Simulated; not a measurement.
Input file:

```yaml
crystal:
  periodic: [false, false, false]
  atoms:
    - {symbol: B, position_ang: [0.000000, 0.000000, 0.000000]}
    - {symbol: N, position_ang: [0.000000, 0.000000, 2.001000]}
basis:
  gaussian: {orbitals: 6-31G, occupation: {up: {"A1": 5, "B2": 1}, down: {"A1": 5, "B2": 1}}}
correlation: {method: fci, electrons: outside_noble_gas}
```

```sh
$ dft run in.yaml --threads 1 --pin off --events-out ev --progress --plain --max-ram 2393MiB
```

Output:

```
406 factors; integrals over basis functions are off by at most 6.3e-8 eV
mean field evaluation 1: about -2143.4008 eV, gradient 1.2e1 eV
mean field evaluation 2: about -2144.0928 eV, gradient 9.2e-1 eV
mean field evaluation 4: about -2144.0983 eV, gradient 5.1e-2 eV
mean field evaluation 8: about -2144.0983 eV, gradient 1.0e-5 eV
mean field -2144.09833464 eV, -78.7941604760 hartree, gradient 1.2e-6 eV, S^2 0.000000; 0 other end points of the search recorded, 0 dependent functions left out; unrestricted orbitals would lower it
mean field evaluation 16: about -2145.5558 eV, gradient 1.9e0 eV
unrestricted determinant -2145.85215651 eV, -78.8586122407 hartree, S^2 1.2566
2 core orbitals not correlated: weight in the atoms' cores, before any rotation towards them, 1.000 or more for the frozen orbitals, at most 0.000 for the correlated occupied ones
reference -2144.09833464 eV, -78.7941604760 hartree; 4, 4 occupied and 12, 12 virtual orbitals, 406 factors
state -2148.82730257 eV, -78.9679468419 hartree
Total energy: -2148.82730257 eV, -78.9679468419 hartree
```

Natural occupations: 1.9814 1.9242 1.8612 0.9796 0.9795 0.0887 0.0718 0.0718 0.0110 0.0082 0.0082 0.0061 0.0047 0.0020 0.0007 0.0007.

Ran on 1 thread of Arm Neoverse V2, shared host: 3.7 s wall, 0.15 GiB peak host memory.
